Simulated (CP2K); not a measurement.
# C3H5F (allyl fluoride): PBE/DZVP-MOLOPT-SR-GTH (core potential)

Aim: the vertical singlet–triplet gap of C3H5F (allyl fluoride) at PBE/DZVP-MOLOPT-SR-GTH (core potential), from 2 runs. 

The results are computed with CP2K 2026.2.

1 further run of the same task is left out (set aside as unsound or not needed).

## 1. The system as given

C3H5F has 9 atoms, charge 0, and is taken as a singlet. SMILES: `C=CCF`. Geometry: relaxed at PBE0-D4/def2-TZVP. This is one conformer, not always the lowest.

Bond lengths: C1–C2 1.324 Å, C2–C3 1.486 Å, C3–F4 1.387 Å, C1–H5 1.084 Å, C1–H6 1.086 Å, C2–H7 1.087 Å, C3–H8 1.096 Å, C3–H9 1.094 Å. Some angles: C1–C2–C3 123.6°, C2–C3–F4 110.3°, C1–C2–H7 120.6°, C3–C2–H7 115.9°, C2–C1–H5 121.7°, C2–C1–H6 121.3°, C2–C3–H8 111.1°, C2–C3–H9 111.2°, F4–C3–H8 106.9°, F4–C3–H9 108.2°.

## 2. The energy at PBE/DZVP-MOLOPT-SR-GTH (core potential)

job.inp

```
&GLOBAL
  PROJECT job
  RUN_TYPE ENERGY
  PRINT_LEVEL MEDIUM
&END GLOBAL

&FORCE_EVAL
  METHOD QS
  &DFT
    BASIS_SET_FILE_NAME BASIS_MOLOPT
    POTENTIAL_FILE_NAME GTH_POTENTIALS
    &QS
      METHOD GPW
      EPS_DEFAULT 1.0E-10
    &END QS
    &MGRID
      CUTOFF 400
      REL_CUTOFF 50
      NGRIDS 4
    &END MGRID
    &POISSON
      PERIODIC NONE
      POISSON_SOLVER MULTIPOLE
    &END POISSON
    &SCF
      SCF_GUESS ATOMIC
      EPS_SCF 1.0E-06
      MAX_SCF 100
      ADDED_MOS 10
      &DIAGONALIZATION
        ALGORITHM STANDARD
      &END DIAGONALIZATION
      &MIXING
        METHOD PULAY_MIXING
        ALPHA 0.3
        NBUFFER 4
      &END MIXING
    &END SCF
    &XC
      &XC_FUNCTIONAL PBE
      &END XC_FUNCTIONAL
    &END XC
    &PRINT
      &MOMENTS
        PERIODIC F
        REFERENCE COM
        MAX_MOMENT 1
      &END MOMENTS
      &MO ON
        ENERGIES T
        OCCUPATION_NUMBERS T
        NDIGITS 6
        &EACH
          QS_SCF 0
        &END EACH
        ADD_LAST NUMERIC
      &END MO
      &HIRSHFELD OFF
      &END HIRSHFELD
    &END PRINT
  &END DFT
  &SUBSYS
    &CELL
      ABC 9.8 11 9.8
      PERIODIC NONE
    &END CELL
    &COORD
      C      4.437950     6.717000     4.221750
      C      5.368450     5.809900     4.476350
      C      5.216450     4.741700     5.498250
      F      5.446450     3.496300     4.932050
      H      4.593450     7.503700     3.493050
      H      3.484250     6.708500     4.740650
      H      6.315750     5.825200     3.943250
      H      5.945750     4.863700     6.306950
      H      4.209150     4.742200     5.924450
    &END COORD
    &KIND C
      BASIS_SET DZVP-MOLOPT-SR-GTH-q4
      POTENTIAL GTH-PBE-q4
    &END KIND
    &KIND F
      BASIS_SET DZVP-MOLOPT-SR-GTH-q7
      POTENTIAL GTH-PBE-q7
    &END KIND
    &KIND H
      BASIS_SET DZVP-MOLOPT-SR-GTH-q1
      POTENTIAL GTH-PBE-q1
    &END KIND
  &END SUBSYS
&END FORCE_EVAL
```

Started as:

```console
OMP_NUM_THREADS=1 cp2k.psmp -i job.inp -o job.out
```

The program printed, cut to the lines that bear on the results:

```text
CP2K| version string:                                       CP2K version 2026.2
[...]
 GLOBAL| Method name                                                        CP2K
[...]
 GLOBAL| Run type                                                         ENERGY
[...]
 DFT| Spin restricted Kohn-Sham (RKS) calculation                            RKS
 DFT| Multiplicity                                                             1
[...]
 DFT| Charge                                                                   0
[...]
 FUNCTIONAL| PBE:
 QS| Method:                                                                 GPW
[...]
 QS| Density cutoff [a.u.]:                                                200.0
[...]
 QS| Relative density cutoff [a.u.]:                                        25.0
[...]
                             - Atoms:                                          9
[...]
                             - Spherical basis functions:                     77
[...]
 Number of electrons:                                                         24
[...]
     1 NoMix/Diag. 0.30E+00    1.2     0.92600776       -43.3988331242 -4.34E+01
[...]
    26 Pulay/Diag. 0.30E+00    1.3     0.00000057       -44.2482663731 -5.14E-06
  *** SCF run converged in    26 steps ***
[...]
  Overlap energy of the core charge distribution:               0.00000273528449
  Self energy of the core charge distribution:               -111.36982629700543
  Core Hamiltonian energy:                                     33.20708289264704
  Hartree energy:                                              45.59345897249250
  Exchange-correlation energy:                                -11.67898467655957
  Total energy:                                               -44.24826637314097
[...]
                     Mulliken Population Analysis
 #  Atom  Element  Kind  Atomic population                           Net charge
       1     C        1          4.107842                             -0.107842
       2     C        1          4.008016                             -0.008016
       3     C        1          4.051626                             -0.051626
       4     F        2          7.189997                             -0.189997
       5     H        3          0.941152                              0.058848
       6     H        3          0.945894                              0.054106
       7     H        3          0.935703                              0.064297
       8     H        3          0.907406                              0.092594
       9     H        3          0.912364                              0.087636
 # Total charge                             24.000000                 -0.000000
[...]
  Dipole moment [Debye]
    X= -0.2569985E+00 Y=  0.1651919E+01 Z=  0.5498286E+00  Total=      1.7598849
 ENERGY| Total FORCE_EVAL ( QS ) energy [hartree]            -44.248266373140972
[...]
```

Wall time 34 s (1 thread of Arm Neoverse V1, shared host); peak memory 1.1 GiB.

## 3. The triplet, same level

run.inp

```
&GLOBAL
   PROJECT run
   RUN_TYPE ENERGY
   PRINT_LEVEL MEDIUM
&END GLOBAL
&FORCE_EVAL
   METHOD QUICKSTEP
   &DFT
      BASIS_SET_FILE_NAME BASIS_MOLOPT
      POTENTIAL_FILE_NAME GTH_POTENTIALS
      MULTIPLICITY 3
      UKS T
      &QS
         METHOD GPW
         EPS_DEFAULT 1.0E-10
      &END QS
      &MGRID
         CUTOFF 400
         REL_CUTOFF 50
         NGRIDS 4
      &END MGRID
      &POISSON
         PERIODIC NONE
         POISSON_SOLVER MULTIPOLE
      &END POISSON
      &SCF
         SCF_GUESS ATOMIC
         EPS_SCF 1.0E-06
         MAX_SCF 40
         &OT
            MINIMIZER DIIS
            PRECONDITIONER FULL_ALL
         &END OT
         &OUTER_SCF
            EPS_SCF 1.0E-06
            MAX_SCF 8
         &END OUTER_SCF
      &END SCF
      &XC
         &XC_FUNCTIONAL PBE
         &END XC_FUNCTIONAL
      &END XC
      &PRINT
         &MOMENTS
            PERIODIC F
            REFERENCE COM
            MAX_MOMENT 1
         &END MOMENTS
         &MO_CUBES
            NLUMO 5
            NHOMO -1
            WRITE_CUBE F
         &END MO_CUBES
         &HIRSHFELD OFF
         &END HIRSHFELD
      &END PRINT
   &END DFT
   &SUBSYS
      &CELL
         ABC 9.8 11 9.8
         PERIODIC NONE
      &END CELL
      &COORD
         UNIT bohr
         C     -1.0922617     2.1212176    -1.1489535
         C      0.6661285     0.4070470    -0.6678292
         C      0.3788901    -1.6115584     1.2632819
         F      0.8135271    -3.9650234     0.1933190
         H     -0.7984093     3.6078651    -2.5259969
         H     -2.8944935     2.1051549    -0.1683746
         H      2.4562660     0.4359598    -1.6752422
         H      1.7570674    -1.3810119     2.7915034
         H     -1.5246310    -1.6106136     2.0686832
      &END COORD
      &TOPOLOGY
         &CENTER_COORDINATES
         &END CENTER_COORDINATES
      &END TOPOLOGY
      &KIND C
         BASIS_SET DZVP-MOLOPT-SR-GTH-q4
         POTENTIAL GTH-PBE-q4
      &END KIND
      &KIND F
         BASIS_SET DZVP-MOLOPT-SR-GTH-q7
         POTENTIAL GTH-PBE-q7
      &END KIND
      &KIND H
         BASIS_SET DZVP-MOLOPT-SR-GTH-q1
         POTENTIAL GTH-PBE-q1
      &END KIND
   &END SUBSYS
&END FORCE_EVAL
```

Started as:

```console
OMP_NUM_THREADS=1 cp2k.psmp run.inp > run.out
```

The program printed, cut to the lines that bear on the results:

```text
CP2K| version string:                                       CP2K version 2026.2
[...]
 GLOBAL| Method name                                                        CP2K
[...]
 GLOBAL| Run type                                                         ENERGY
[...]
 DFT| Spin unrestricted (spin-polarized) Kohn-Sham calculation               UKS
 DFT| Multiplicity                                                             3
[...]
 DFT| Charge                                                                   0
[...]
 FUNCTIONAL| PBE:
 QS| Method:                                                                 GPW
[...]
 QS| Density cutoff [a.u.]:                                                200.0
[...]
 QS| Relative density cutoff [a.u.]:                                        25.0
[...]
                             - Atoms:                                          9
[...]
                             - Spherical basis functions:                     77
[...]
 Number of electrons:                                                         13
[...]
     1 OT DIIS     0.15E+00    2.0     0.11976029       -40.9516274831 -4.10E+01
[...]
     3 OT DIIS     0.15E+00    2.3     0.00000058       -44.0883767193 -3.93E-09
  *** SCF run converged in     3 steps ***
[...]
  Overlap energy of the core charge distribution:               0.00000273528467
  Self energy of the core charge distribution:               -111.36982629700543
  Core Hamiltonian energy:                                     33.53667948963340
  Hartree energy:                                              45.49365650474691
  Exchange-correlation energy:                                -11.74888915198107
  Total energy:                                               -44.08837671932153
[...]
  Dipole moment [Debye]
    X= -0.1849080E+00 Y=  0.1679803E+01 Z=  0.5356506E+00  Total=      1.7728088
[...]
 HOMO - LUMO gap [eV] :    2.344990
 ENERGY| Total FORCE_EVAL ( QS ) energy [hartree]            -44.088376719321531
[...]
```

It took 1.7 min on 1 thread of Arm Neoverse V1, shared host; peak memory 1 GiB.

## 4. Summary of results

Level: PBE/DZVP-MOLOPT-SR-GTH (core potential).

| quantity | value |
| --- | --- |
| singlet: total energy | -44.24827 Eh |
| singlet: dipole moment | 1.76 D |
| singlet: HOMO energy | -6.78 eV |
| singlet: LUMO energy | -1.11 eV |
| singlet: HOMO–LUMO gap | 5.66 eV |
| triplet: total energy | -44.08838 Eh |
| triplet: dipole moment | 1.77 D |
| triplet: HOMO energy (highest over α and β) | -2.37 eV |
| triplet: ⟨S²⟩ | 2.007 |
| vertical energy of the triplet above the singlet | 4.351 eV |

What this shows: At this shape the triplet lies 4.35 eV (420 kJ/mol) above the singlet.
